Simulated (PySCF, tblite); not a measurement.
# CH₄O: bond homolysis

Aim: compute the bond homolysis of CH₄O (`CO`).

Programs: tblite 0.8.0 and PySCF 2.14.0, with routines of our own; each step states its level. All values are computed. Atoms count from 0.

## (1) The system as given

6 atoms, charge 0, multiplicity 1; geometry from: start built from the parent or by distance geometry.

## (2) Geometry optimisation with GFN2-xTB

The job: settings as JSON, then the geometry in Å.

```
{"job": {"kind": "relax", "xc": "GFN2-xTB", "basis": "xTB"}, "charge": 0, "multiplicity": 1}
C     -0.380800    -0.017100    -0.008100
O      0.874300    -0.419400    -0.419400
H     -0.376200    -0.127200     1.109900
H     -1.120600    -0.649200    -0.530900
H     -0.486800     1.047600    -0.293600
H      1.496300     0.169300     0.098900
```

Run with:

```sh
$ OMP_NUM_THREADS=1 python redox_run.py task.json out
```

This one command runs all jobs of the session in turn.

Standard output:

```text
step      E/eV     max force
  0    -223.66620    2.107
  1    -223.74555    0.814
  2    -223.77462    0.591
  3    -223.81983    0.425
  4    -223.82683    0.355
  5    -223.83480    0.351
  6    -223.83998    0.320
  7    -223.84251    0.132
  8    -223.84318    0.095
  9    -223.84352    0.054
 10    -223.84375    0.052
 11    -223.84388    0.026
 12    -223.84393    0.017
 13    -223.84394    0.011
 14    -223.84395    0.012
 15    -223.84397    0.014
 16    -223.84398    0.014
 17    -223.84400    0.014
 18    -223.84402    0.019
 19    -223.84404    0.022
 20    -223.84406    0.019
 21    -223.84408    0.013
 22    -223.84408    0.004
```

Relaxation path:

```
step  energy from step 0 (eV)  largest force (eV/Å)
   0                   0.0000                2.1069
   1                  -0.0794                0.8138
   2                  -0.1084                0.5913
   3                  -0.1536                0.4254
   4                  -0.1606                0.3550
   5                  -0.1686                0.3511
   6                  -0.1738                0.3197
   7                  -0.1763                0.1320
   8                  -0.1770                0.0948
   9                  -0.1773                0.0537
  10                  -0.1775                0.0517
  11                  -0.1777                0.0265
  12                  -0.1777                0.0168
  13                  -0.1777                0.0112
  14                  -0.1778                0.0122
  15                  -0.1778                0.0144
  16                  -0.1778                0.0142
  17                  -0.1778                0.0136
  18                  -0.1778                0.0188
  19                  -0.1778                0.0223
  20                  -0.1779                0.0186
  21                  -0.1779                0.0127
  22                  -0.1779                0.0037
```

Distances of close pairs at the start and the end, largest changes first:

```csv
bond,before (Å),after (Å),change (Å)
O1–H5,1.001,0.963,-0.038
C0–H2,1.123,1.095,-0.028
C0–O1,1.381,1.406,+0.026
C0–H3,1.105,1.088,-0.016
C0–H4,1.107,1.095,-0.012
```

The end geometry stands in the next job.

## (3) Vibrational analysis with GFN2-xTB

The job: settings as JSON, then the geometry in Å.

```
{"job": {"kind": "ir", "xc": "GFN2-xTB", "basis": "xTB"}, "charge": 0, "multiplicity": 1}
C     -0.361582     0.001303     0.009787
O      0.915042    -0.416828    -0.405979
H     -0.494236    -0.115248     1.090892
H     -1.078634    -0.635993    -0.504234
H     -0.555053     1.044530    -0.262466
H      1.580708     0.126217     0.028851
```

Standard output:

```text
mode    cm-1     km/mol
  1     373.6    152.29
  2    1030.9     86.43
  3    1091.3     25.84
  4    1140.2      2.85
  5    1314.6     67.99
  6    1416.5      3.39
  7    1485.2      4.70
  8    1489.7      1.38
  9    2919.4     68.14
 10    2938.9     54.81
 11    3034.2     17.68
 12    3558.7      7.80
ZPE 130.353  H(298)-E 141.433  G(298)-E 70.778 kJ/mol  S 236.98 J/(mol K)
```

The strongest bands and the atoms that carry them (share of the mass-weighted mode):

```
cm⁻¹  km/mol                               atoms
 374   152.3                             H5 74 %
1031    86.4  H3 36 %, H5 25 %, O1 13 %, C0 11 %
1091    25.8           C0 45 %, O1 33 %, H5 11 %
1315    68.0  H5 54 %, C0 13 %, H3 13 %, O1 11 %
2919    68.1                    H2 46 %, H4 45 %
2939    54.8                    H4 49 %, H2 47 %
3034    17.7                             H3 93 %
3559     7.8                             H5 94 %
```

## (4) Relaxing the molecule at PBE0-D3(BJ)/def2-SVP

Settings changed since step 3:

```diff
@@ -1,2 +1,2 @@
-{"job": {"kind": "ir", "xc": "GFN2-xTB", "basis": "xTB"}, "charge": 0, "multiplicity": 1}
+{"job": {"xc": "PBE0", "basis": "def2-SVP", "d3": "d3bj", "grid": 1, "kind": "geom"}, "charge": 0, "multiplicity": 1}
 C     -0.361582     0.001303     0.009787
```

Standard output:

```text
step   0  E = -115.49965673  max force = 0.018833
step   1  E = -115.50022481  max force = 0.003003
step   2  E = -115.50023535  max force = 0.000176
optimisation converged
```

Run time: 1.6 s. Hardware: 1 thread of Arm Neoverse V1, shared host.

Along the way:

```
step  energy from step 0 (eV)  largest force component (eV/Å)
   0                   0.0000                          0.9684
   1                  -0.0155                          0.1544
   2                  -0.0157                          0.0091
```

Close pairs (by a distance rule), those that changed most:

```csv
bond,before (Å),after (Å),change (Å)
C0–H4,1.095,1.108,+0.013
C0–H2,1.095,1.108,+0.013
C0–H3,1.088,1.100,+0.012
C0–O1,1.406,1.397,-0.009
O1–H5,0.963,0.962,-0.001
```

The end geometry stands in the next job.

| at the end point | value |
| --- | --- |
| point group (found at 0.08 Å tolerance) | Cs |
| rotational constants (GHz, main isotopes) | 127.5, 25.254, 24.360 |
| dipole moment (D) | 1.64 |

## (5) Harmonic vibrations (CH₄O): PBE0-D3(BJ)/def2-SVP

The job: settings as JSON, then the geometry in Å.

```
{"job": {"xc": "PBE0", "basis": "def2-SVP", "d3": "d3bj", "grid": 2, "kind": "hessian"}, "charge": 0, "multiplicity": 1}
C     -0.341602    -0.008036     0.007169
O      0.928954    -0.404717    -0.417888
H     -0.497537    -0.128995     1.097672
H     -1.079888    -0.647119    -0.500059
H     -0.583004     1.041702    -0.253569
H      1.579417     0.149442     0.022940
```

Standard output:

```text
coarse grid: 4656 points
cycle   1  E = -115.4183328846  dE =  6.192e-02  |g| = 5.665e-01  |ddm| = 2.148e+00
cycle   2  E = -115.3710922372  dE =  4.724e-02  |g| = 7.627e-01  |ddm| = 1.014e+00
cycle   3  E = -115.4789247499  dE = -1.078e-01  |g| = 3.889e-02  |ddm| = 6.075e-01
cycle   4  E = -115.4791869474  dE = -2.622e-04  |g| = 1.510e-02  |ddm| = 3.516e-02
cycle   5  E = -115.4792404392  dE = -5.349e-05  |g| = 3.734e-03  |ddm| = 1.487e-02
cycle   6  E = -115.4792435982  dE = -3.159e-06  |g| = 1.936e-04  |ddm| = 2.931e-03
final grid: 43904 points
cycle   7  E = -115.5002101809  dE = -9.183e-06  |g| = 6.370e-03  |ddm| = 1.293e-02
cycle   8  E = -115.5002050306  dE =  5.150e-06  |g| = 8.253e-03  |ddm| = 9.654e-03
cycle   9  E = -115.5002186309  dE = -1.360e-05  |g| = 5.181e-04  |ddm| = 5.474e-03
cycle  10  E = -115.5002186891  dE = -5.822e-08  |g| = 6.684e-05  |ddm| = 4.818e-04
cycle  11  E = -115.5002186900  dE = -9.001e-10  |g| = 7.620e-06  |ddm| = 4.887e-05
cycle  12  E = -115.5002186900  dE = -1.108e-11  |g| = 7.452e-07  |ddm| = 7.815e-06
converged SCF energy = -115.5002186900

mode    cm-1
  1     339.2
  2    1076.5
  3    1145.7
  4    1178.3
  5    1369.2
  6    1470.7
  7    1475.7
  8    1496.6
  9    2990.6
 10    3052.3
 11    3141.6
 12    3898.4
ZPE 135.386  H(298)-E 146.521  G(298)-E 75.728 kJ/mol  S 237.44 J/(mol K)
```

Run time: 8.6 s. Hardware: 1 thread of Arm Neoverse V1, shared host; peak memory 0.63 GiB.

Zero-point energy 135.39 kJ/mol (xTB gave 130.35).

## (6) Single point (CH₄O): wB97X-D3(BJ)/def2-TZVP

Geometry: PBE0-D3(BJ)/def2-SVP.

The job: settings as JSON, then the geometry in Å.

```
{"job": {"kind": "sp", "xc": "wB97X", "basis": "def2-TZVP", "d3": "d3bj", "grid": 2}, "charge": 0, "multiplicity": 1}
C     -0.341602    -0.008036     0.007169
O      0.928954    -0.404717    -0.417888
H     -0.497537    -0.128995     1.097672
H     -1.079888    -0.647119    -0.500059
H     -0.583004     1.041702    -0.253569
H      1.579417     0.149442     0.022940
```

Standard output:

```text
coarse grid: 4656 points
cycle   1  E = -115.7512898034  dE =  6.456e-02  |g| = 5.569e-01  |ddm| = 1.494e+00
cycle   2  E = -115.7529204018  dE = -1.631e-03  |g| = 5.854e-01  |ddm| = 5.556e-01
cycle   3  E = -115.8076912552  dE = -5.477e-02  |g| = 2.885e-02  |ddm| = 2.623e-01
cycle   4  E = -115.8078484905  dE = -1.572e-04  |g| = 6.165e-03  |ddm| = 1.974e-02
cycle   5  E = -115.8078595724  dE = -1.108e-05  |g| = 1.160e-03  |ddm| = 7.159e-03
cycle   6  E = -115.8078599570  dE = -3.846e-07  |g| = 4.737e-04  |ddm| = 1.587e-03
final grid: 43904 points
cycle   7  E = -115.8063660758  dE = -2.205e-05  |g| = 3.514e-03  |ddm| = 1.542e-02
cycle   8  E = -115.8063661920  dE = -1.162e-07  |g| = 3.401e-03  |ddm| = 2.871e-03
cycle   9  E = -115.8063679909  dE = -1.799e-06  |g| = 2.387e-04  |ddm| = 1.439e-03
cycle  10  E = -115.8063680019  dE = -1.106e-08  |g| = 9.983e-05  |ddm| = 2.142e-04
cycle  11  E = -115.8063680043  dE = -2.395e-09  |g| = 1.537e-05  |ddm| = 6.825e-05
converged SCF energy = -115.8063680043
```

It took 0.97 s on 1 thread of Arm Neoverse V1, shared host.

## (7) Geometry optimisation with GFN2-xTB

This step treats CH3 radical, labelled `[CH3]` (the label fixes atoms and charge, not where charge and spin sit).

The job: settings as JSON, then the geometry in Å.

```
{"job": {"kind": "relax", "xc": "GFN2-xTB", "basis": "xTB"}, "charge": 0, "multiplicity": 2}
C     -0.325400    -0.014200     0.001900
H     -0.508300    -0.120300     1.074700
H     -1.062400    -0.654700    -0.496900
H     -0.585500     1.056300    -0.274200
```

Standard output:

```text
step      E/eV     max force
  0     -96.51894    3.258
  1     -96.68796    1.978
  2     -96.81679    1.101
  3     -96.89299    0.713
  4     -96.94862    0.241
  5     -96.95035    0.148
  6     -96.95289    0.123
  7     -96.95330    0.047
  8     -96.95333    0.014
  9     -96.95334    0.014
 10     -96.95336    0.012
 11     -96.95336    0.005
```

Relaxation path:

```
step  energy from step 0 (eV)  largest force (eV/Å)
   0                   0.0000                3.2580
   1                  -0.1690                1.9784
   2                  -0.2978                1.1009
   3                  -0.3740                0.7134
   4                  -0.4297                0.2407
   5                  -0.4314                0.1480
   6                  -0.4339                0.1230
   7                  -0.4344                0.0471
   8                  -0.4344                0.0137
   9                  -0.4344                0.0144
  10                  -0.4344                0.0117
  11                  -0.4344                0.0054
```

Distances of close pairs at the start and the end, largest changes first:

```csv
bond,before (Å),after (Å),change (Å)
C0–H3,1.136,1.067,-0.068
C0–H2,1.096,1.067,-0.029
C0–H1,1.093,1.067,-0.026
```

The end geometry stands in the next job.

## (8) Harmonic vibrations with GFN2-xTB

The job: settings as JSON, then the geometry in Å.

```
{"job": {"kind": "ir", "xc": "GFN2-xTB", "basis": "xTB"}, "charge": 0, "multiplicity": 2}
C     -0.620637     0.066876     0.076427
H     -0.398687    -0.143093     1.099260
H     -0.983527    -0.708669    -0.561047
H     -0.478712     1.051983    -0.309135
```

Standard output:

```text
mode    cm-1     km/mol
  1     492.1     77.11
  2    1351.8      2.58
  3    1352.1      2.58
  4    3152.0      0.00
  5    3244.9     19.17
  6    3245.9     19.14
ZPE 76.793  H(298)-E 87.361  G(298)-E 29.303 kJ/mol  S 194.73 J/(mol K)
```

The strongest bands and the atoms that carry them (share of the mass-weighted mode):

```csv
cm⁻¹,km/mol,atoms
492,77.1,"H3 27 %, H2 27 %, H1 27 %, C0 20 %"
1352,2.6,"H3 58 %, H2 24 %"
1352,2.6,"H1 52 %, H2 36 %"
3245,19.2,"H2 47 %, H1 42 %, C0 10 %"
3246,19.1,"H3 60 %, H1 17 %, H2 12 %, C0 10 %"
```

## (9) Geometry optimisation at PBE0-D3(BJ)/def2-SVP

This step treats CH₃ radical, labelled `[CH3]` (the label fixes atoms and charge, not where charge and spin sit).

The job: settings as JSON, then the geometry in Å.

```
{"job": {"xc": "PBE0", "basis": "def2-SVP", "d3": "d3bj", "grid": 1, "kind": "geom"}, "charge": 0, "multiplicity": 2}
C     -0.620637     0.066876     0.076427
H     -0.398687    -0.143093     1.099260
H     -0.983527    -0.708669    -0.561047
H     -0.478712     1.051983    -0.309135
```

Standard output:

```text
step   0  E = -39.75284314  max force = 0.016389
step   1  E = -39.75392985  max force = 0.000706
step   2  E = -39.75393210  max force = 0.000043
optimisation converged
```

Run time: 0.72 s. Hardware: 1 thread of Arm Neoverse V1, shared host.

Along the way:

```csv
step,energy from step 0 (eV),largest force component (eV/Å)
0,0.0000,0.8428
1,-0.0296,0.0363
2,-0.0296,0.0022
```

Distances of close pairs at the start and the end, largest changes first:

| bond | before (Å) | after (Å) | change (Å) |
| --- | --- | --- | --- |
| C0–H3 | 1.067 | 1.090 | +0.023 |
| C0–H2 | 1.067 | 1.090 | +0.023 |
| C0–H1 | 1.067 | 1.090 | +0.023 |

The next job starts from the end point, and lists it.

| at the end point | value |
| --- | --- |
| point group (found at 0.08 Å tolerance) | D3h |
| rotational constants (GHz, main isotopes) | 281.2, 281.2, 140.6 |
| dipole moment (D) | 0.00 |
| ⟨S²⟩ | 0.754 |

## (10) Harmonic vibrations (CH3 radical): PBE0-D3(BJ)/def2-SVP

The job: settings as JSON, then the geometry in Å.

```
{"job": {"xc": "PBE0", "basis": "def2-SVP", "d3": "d3bj", "grid": 2, "kind": "hessian"}, "charge": 0, "multiplicity": 2}
C     -0.620554     0.066859     0.076469
H     -0.393846    -0.147338     1.121296
H     -0.991623    -0.725332    -0.574489
H     -0.475609     1.073155    -0.317704
```

Standard output:

```text
coarse grid: 2952 points
cycle   1  E = -39.7409379690  dE = -1.972e-01  |g| = 9.855e-02  |ddm| = 1.180e+00
cycle   2  E = -39.7440174258  dE = -3.079e-03  |g| = 7.628e-02  |ddm| = 1.638e-01
cycle   3  E = -39.7473039956  dE = -3.287e-03  |g| = 1.060e-02  |ddm| = 7.503e-02
cycle   4  E = -39.7474052476  dE = -1.013e-04  |g| = 1.924e-03  |ddm| = 1.486e-02
cycle   5  E = -39.7474117999  dE = -6.552e-06  |g| = 2.665e-04  |ddm| = 4.975e-03
final grid: 27328 points
cycle   6  E = -39.7539283949  dE = -5.358e-06  |g| = 2.030e-03  |ddm| = 5.244e-03
cycle   7  E = -39.7539287907  dE = -3.958e-07  |g| = 1.876e-03  |ddm| = 3.443e-03
cycle   8  E = -39.7539307480  dE = -1.957e-06  |g| = 3.884e-05  |ddm| = 1.650e-03
cycle   9  E = -39.7539307506  dE = -2.535e-09  |g| = 1.130e-05  |ddm| = 8.375e-05
cycle  10  E = -39.7539307508  dE = -2.221e-10  |g| = 2.733e-06  |ddm| = 2.886e-05
cycle  11  E = -39.7539307508  dE = -7.255e-12  |g| = 3.260e-07  |ddm| = 4.890e-06
converged SCF energy = -39.7539307508

mode    cm-1
  1     471.4
  2    1373.1
  3    1373.2
  4    3121.6
  5    3329.5
  6    3329.8
ZPE 77.748  H(298)-E 88.354  G(298)-E 30.073 kJ/mol  S 195.47 J/(mol K)
```

It took 3.6 s on 1 thread of Arm Neoverse V1, shared host.

Zero-point energy 77.75 kJ/mol (xTB gave 76.79).

## (11) Optimising the geometry with GFN2-xTB

This step treats HO radical, labelled `[OH]` (the label fixes atoms and charge, not where charge and spin sit).

The job: settings as JSON, then the geometry in Å.

```
{"job": {"kind": "relax", "xc": "GFN2-xTB", "basis": "xTB"}, "charge": 0, "multiplicity": 2}
O      0.945200    -0.410800    -0.423200
H      1.568700     0.158100    -0.000100
```

Standard output:

```text
step      E/eV     max force
  0    -120.49360    0.922
  1    -120.50109    0.312
  2    -120.50222    0.024
  3    -120.50222    0.000
```

Along the way:

| step | energy from step 0 (eV) | largest force (eV/Å) |
| --- | --- | --- |
| 0 | 0.0000 | 0.9223 |
| 1 | -0.0075 | 0.3116 |
| 2 | -0.0086 | 0.0239 |
| 3 | -0.0086 | 0.0000 |

The bond:

```csv
bond,before (Å),after (Å),change (Å)
O0–H1,0.944,0.963,+0.019
```

The final coordinates are the input of the step that follows.

## (12) Harmonic vibrations with GFN2-xTB

The job: settings as JSON, then the geometry in Å.

```
{"job": {"kind": "ir", "xc": "GFN2-xTB", "basis": "xTB"}, "charge": 0, "multiplicity": 2}
O      0.938873    -0.416605    -0.427461
H      1.575012     0.163867     0.004216
```

Standard output:

```text
mode    cm-1     km/mol
  1    3576.5     39.28
ZPE 21.392  H(298)-E 30.069  G(298)-E -24.740 kJ/mol  S 183.83 J/(mol K)
```

Which atoms move in the most intense modes:

```csv
cm⁻¹,km/mol,atoms
3576,39.3,H1 94 %
```

## (13) Relaxing the molecule at PBE0-D3(BJ)/def2-SVP

This step treats HO radical, labelled `[OH]` (the label fixes atoms and charge, not where charge and spin sit).

The job: settings as JSON, then the geometry in Å.

```
{"job": {"xc": "PBE0", "basis": "def2-SVP", "d3": "d3bj", "grid": 1, "kind": "geom"}, "charge": 0, "multiplicity": 2}
O      0.938873    -0.416605    -0.427461
H      1.575012     0.163867     0.004216
```

Standard output:

```text
step   0  E = -75.58764209  max force = 0.008611
step   1  E = -75.58779791  max force = 0.001289
step   2  E = -75.58780294  max force = 0.000140
optimisation converged
```

Wall time 0.39 s (1 thread of Arm Neoverse V1, shared host).

Along the way:

```csv
step,energy from step 0 (eV),largest force component (eV/Å)
0,0.0000,0.4428
1,-0.0042,0.0663
2,-0.0044,0.0072
```

The bond:

```csv
bond,before (Å),after (Å),change (Å)
O0–H1,0.963,0.977,+0.013
```

The final coordinates are the input of the step that follows.

```
                         at the end point         value
  point group (found at 0.08 Å tolerance)         Cinfv
rotational constants (GHz, main isotopes)  559.0, 559.0
                        dipole moment (D)          1.74
                                     ⟨S²⟩         0.752
```

[end of part 1 of 4]
